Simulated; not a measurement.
Input file:

```yaml
crystal:
  periodic: [false, false, false]
  atoms:
    - {symbol: P, position_ang: [0.064575, -0.280497, 2.723921]}
    - {symbol: Al, position_ang: [-0.100321, -0.316574, 0.494523]}
    - {symbol: P, position_ang: [-0.023677, -0.387585, -1.703989]}
    - {symbol: H, position_ang: [0.059423, 0.984656, -1.514455]}
basis:
  gaussian: {orbitals: cc-pVDZ}
magnetization: {spin_polarized: true, initial_magnetization: 2}
correlation: {method: ccsdt_q, electrons: outside_noble_gas}
```

```sh
$ dft run in.yaml --threads 1 --pin off --events-out ev --progress --plain --max-ram 2393MiB
```

Output:

```
1119 factors; integrals over basis functions are off by at most 1.7e-7 eV
mean field evaluation 1: about -25139.8363 eV, gradient 1.1e1 eV
mean field evaluation 2: about -25139.8393 eV, gradient 1.1e1 eV
mean field evaluation 4: about -25141.3744 eV, gradient 2.2e0 eV
mean field evaluation 8: about -25141.5451 eV, gradient 2.9e-1 eV
mean field evaluation 16: about -25141.5729 eV, gradient 4.0e-2 eV
mean field evaluation 32: about -25141.5731 eV, gradient 3.3e-5 eV
mean field evaluation 64: about -25141.5731 eV, gradient 1.5e-4 eV
mean field evaluation 96: about -25141.0868 eV, gradient 3.5e0 eV
mean field evaluation 128: about -25141.4178 eV, gradient 9.6e-1 eV
mean field evaluation 160: about -25141.1664 eV, gradient 6.0e-1 eV
...
cycle  22  -8.21896292 eV  change   -1.7e-6 eV  update   2.9e-5
cycle  23  -8.21896549 eV  change   -2.6e-6 eV  update   2.2e-5
cycle  24  -8.21896070 eV  change    4.8e-6 eV  update   1.6e-5
cycle  25  -8.21895709 eV  change    3.6e-6 eV  update   1.2e-5
cycle  26  -8.21895982 eV  change   -2.7e-6 eV  update   8.6e-6
cycle  27  -8.21896219 eV  change   -2.4e-6 eV  update   6.4e-6
cycle  28  -8.21896344 eV  change   -1.3e-6 eV  update   4.4e-6
cycle  29  -8.21896361 eV  change   -1.7e-7 eV  update   3.2e-6
cycle  30  -8.21896276 eV  change    8.5e-7 eV  update   2.3e-6
cycle  31  -8.21896199 eV  change    7.7e-7 eV  update   1.5e-6
perturbative correction -0.04009592 eV, -0.0014734979 hartree
Total energy: -25149.83220124 eV, -924.2392862272 hartree
```

Ran on 1 thread of Arm Neoverse V1, shared host: 3.8 min wall, 0.8 GiB peak host memory.
